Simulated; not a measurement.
We consider tetradymite Sb₂Te₃, described by PBE0+SOC (PAW).

Input file:

Input:
```yaml
crystal:
  lattice:
    - [0.0, 2.4570871378, -10.1209670405]
    - [2.127900025, -1.2285438189, -10.1209669798]
    - [-2.127900025, -1.2285438189, -10.1209669798]
  atoms:
    - { symbol: Sb, position: [0.3983059955, 0.3983059955, 0.3983059955] }
    - { symbol: Sb, position: [0.6016940045, 0.6016940045, 0.6016940045] }
    - { symbol: Te, position: [0.0, 0.0, 0.0] }
    - { symbol: Te, position: [0.2118725574, 0.2118725574, 0.2118725574] }
    - { symbol: Te, position: [0.7881274426, 0.7881274426, 0.7881274426] }
basis:
  ecutwfc: 460
  ecutrho_ratio: 4
  xc_grid: 2
kpoints:
  mp_grid: { grid: [6, 6, 6] }
hamiltonian:
  xc: pbe0
  dispersion: none
  pseudopotentials: { kind: paw }
scf:
  occupations: { method: fermi_dirac, width: 0.01 }
  convergence: { dr2_threshold: 0.0000000005 }
output:
  forces: true
  stress: true
  eigenvalues: true
magnetization:
  noncollinear: true
  spin_orbit: true
```

Problem. How many irreducible k-points, plane waves at Γ does the program set up, and what pressure does the run end with?

Solution. 32 irreducible k-points, 3587 plane waves at Γ; P = 0.82 GPa, so the cell is compressed on average and its volume would grow at this level.

Excerpt of the program's output:

```
WARN output.stress: scf.exx.energy_threshold = 1e-6 eV is looser than the 5e-8 eV advised for a stress under a hybrid functional (1e-8 eV for each atom of the …
Crystal: 5 atoms, lattice volume = 158.750 Å³
Basis set: ecut = 460 eV, 3587 PW (Γ), FFT grids on a1−a3, a2−a3, a3, exchange–correlation on 60×60×150 points (8 copies of the dense FFT grid, shifted against one another)
Bands: 94, of which v1, the nominal top of the filled ones, is band 78 counted from 1 (77 counted from 0)
Symmetry: 12 space group operations + 12 with time reversal
k-points: 32 of 216
Initial density: superposition of atomic densities (chi_scale 0.1, normalization cell, long waves kept (reshape's long-wave potential 0.04 eV rms))
Functional: x = pbe(κ = 0.804, μ = 0.2195149727645171), c = pbe(β = 0.06672455060314922), warm-up for x = 0.75 pbe(κ = 0.804, μ = 0.2195149727645171) + 0.25 exact, c = pbe(β = 0.06672455060314922)
Crystal: 5 atoms, lattice volume = 158.750 Å³
Initial density: handed on by an earlier stage of this run
Functional: x = 0.75 pbe(κ = 0.804, μ = 0.2195149727645171) + 0.25 exact, c = pbe(β = 0.06672455060314922)
Crystal: 5 atoms, lattice volume = 158.750 Å³
SCF 3 converged in 7 iterations: F = -33916.267268 eV  dr2 = 1.05e-10
Free energy (F): -33916.267268 eV
Internal energy: -33916.267268 eV  (E = F + TS)
E sigma→0 (E₀):  -33916.267268 eV
Fermi energy:    9.561344 eV
--- Forces (eV/Å), atoms counted from 1 ---
  atom   1  Sb    -0.00000000    -0.00000000    -0.15860611
  atom   2  Sb     0.00000000     0.00000000     0.15860611
  atom   3  Te     0.00000000    -0.00000000    -0.00000000
  atom   4  Te    -0.00000000    -0.00000000    -0.27347778
  atom   5  Te     0.00000000     0.00000000     0.27347778
--- Stress (GPa, compression-positive) ---
        0.865734       0.000000       0.000000
        0.000000       0.865734      -0.000000
        0.000000      -0.000000       0.724933
  P = ⅓ Tr σ = 0.8188 GPa (8.188 kbar)
```

The PAW data were made under PBE.

Note: cell and atoms aren't relaxed at this level (largest force component 0.27 eV/Å, pressure 0.8 GPa).

It cost around 60 core-minutes (rough) of CPU time.

The program is a code for electronic structure.
